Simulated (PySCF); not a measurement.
One of the candidates below gave these computed data.

All candidates are C5H7N.

* 1H NMR: chemical shifts (computed TMS as zero) by class: 1.98 (2 H), 1.00 (1 H), 0.68 (2 H), 0.21 (2 H) ppm [GIAO PBE0/pcSseg-1]
* Polarisability: 59.4 au [CAM-B3LYP/def2-SVPD]
* Triplet: lowest triplet excitation (Tamm–Dancoff): 6.53 eV [TDA CAM-B3LYP/def2-SVPD]
* UV, strongest line: among the 8 lowest singlet transitions: S2 at 8.17 eV (152 nm, f = 0.011) [TDDFT CAM-B3LYP/def2-SVPD]
* NMR, other nuclei: isotropic shieldings of nuclei other than C and H, by class: -31 (1 N) ppm [GIAO PBE0/pcSseg-1]
* Rotational structure: rotational constants A, B, C: 10.928, 2.045, 1.865 GHz [GFN2-xTB]
* 13C NMR: chemical shifts (computed TMS as zero) by class: 123.6 (1 C), 23.0 (1 C), 11.8 (1 C), 7.1 (2 C) ppm [GIAO PBE0/pcSseg-1]
* Dipole: 4.17 D [CAM-B3LYP/def2-SVPD]

Electronic properties: PySCF, gas phase, density fitting. Levels stand in brackets. Isolated species at its GFN2-xTB geometry (one conformer only). NMR values are class means; diastereotopic atoms form classes of their own.

Problem. Which candidate is it?
A. `C/C=C(/C)C#N`
B. `C=C(C)CC#N`
C. `N#CCC1CC1`

Solution. C. It is `N#CCC1CC1`. Numbering: `[N:1]#[C:2][CH2:3][CH:4]1[CH2:5][CH2:6]1`. Its formula, C5H7N, gives 3 degrees of unsaturation: 1 ring and 2 π bonds in the structure found. 5 carbons fall into 4 classes; from least to most shielded: nitrile carbon [C2] (123.6 ppm), sp3 carbon next to a nitrile [C3] (23.0 ppm), three-membered-ring carbon [C4] (11.8 ppm), three-membered-ring carbon [C5/C6] (7.1 ppm, 2 C). Hydrogen classes from least to most shielded: 2 H on an sp3 carbon next to a nitrile, C3 (1.98 ppm, a mean of values up to 1.7 ppm apart in this geometry), 1 H on a three-membered-ring carbon, C4 (1.00 ppm), 2 H on 2 three-membered-ring carbons, C5/C6 (0.68 ppm), 2 H on 2 three-membered-ring carbons, C5/C6 (0.21 ppm). The other shieldings belong to: -31 ppm, nitrile nitrogen [N1]. The optimised geometry has point group C1 and is an asymmetric top.

The others, at the same levels:
- `C=C(C)CC#N` fails: it has 5 carbon classes against 4; its computed 13C shifts are 146.1 (1 C), 122.6 (1 C), 122.0 (1 C), 27.8 (1 C), 24.6 (1 C) ppm, 1H shifts are 5.35 (1 H), 5.28 (1 H), 2.90 (2 H), 2.08 (3 H) ppm and rotational constant A is 6.605 GHz (against 10.928 GHz).
- `C/C=C(/C)C#N` fails: its computed lowest triplet excitation (Tamm–Dancoff) is 3.72 eV (against 6.53 eV), strongest line among the 8 lowest singlet transitions is S1 at 6.23 eV (199 nm, f = 0.371) (against S2 at 8.17 eV) and static isotropic polarisability is 65.2 au (against 59.4 au).

Each candidate is one conformer, not necessarily the lowest. The conformers computed, where there is a choice (atom-mapped SMILES and torsion angles):
- `[N:1]#[C:2][CH2:3][CH:4]1[CH2:5][CH2:6]1`: C2–C3–C4–C5 85°
- `[CH2:1]=[C:2]([CH3:3])[CH2:4][C:5]#[N:6]`: C1–C2–C4–C5 113°

Wall times with 13 atoms in the input: PBE0/pcSseg-1 NMR shielding (2 runs), 12 to 17 s each; TDDFT B3LYP/def2-SVPD, 15 s; TDDFT CAM-B3LYP/def2-SVPD (2 runs), 18 to 22 s each. They ran on one thread (processor not recorded). This isn't a like-for-like benchmark.
